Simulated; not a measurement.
Job for the program: R-B3LYP/def2-TZVPPD on C2H4 (SMILES C=C). Files ending in .json are basis or fitting sets from the Basis Set Exchange.

Input:
```yaml
crystal:
  periodic: [false, false, false]
  atoms:
    - {symbol: C, position_ang: [0.28597356, 0.60578694, 3.88100101]}
    - {symbol: C, position_ang: [-0.10842208, -0.66170079, 3.86644765]}
    - {symbol: H, position_ang: [1.11663881, 0.93708109, 4.49319827]}
    - {symbol: H, position_ang: [-0.22171581, 1.35718037, 3.28740994]}
    - {symbol: H, position_ang: [-0.94851247, -0.98014126, 3.26021564]}
    - {symbol: H, position_ang: [0.38435306, -1.41837602, 4.46575334]}
basis:
  gaussian:
    orbitals: def2-TZVPPD.json
hamiltonian:
  xc: {name: B3LYP}
scf: {lower_state_search: off}
```

Question: Give the final energy of this run.

Answer: -78.6255 hartree.
